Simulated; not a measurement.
## How the surface energy of the (110) face (lowest termination tried) of rutile SnO2 moves with the method

No measured value is used here.

```tsv
level (code)	value (J/m²)
PBE	0.96
PBEsol	___
r²SCAN	1.31
```

Problem. Fill in the missing entries.

Solution. 
- PBEsol, value (J/m²): 1.14

Computed faces are unreconstructed. Each level is taken at its own relaxed cell. The program's density-functional and Hartree–Fock values are scalar-relativistic unless marked +SOC, with PAW data made under PBE.
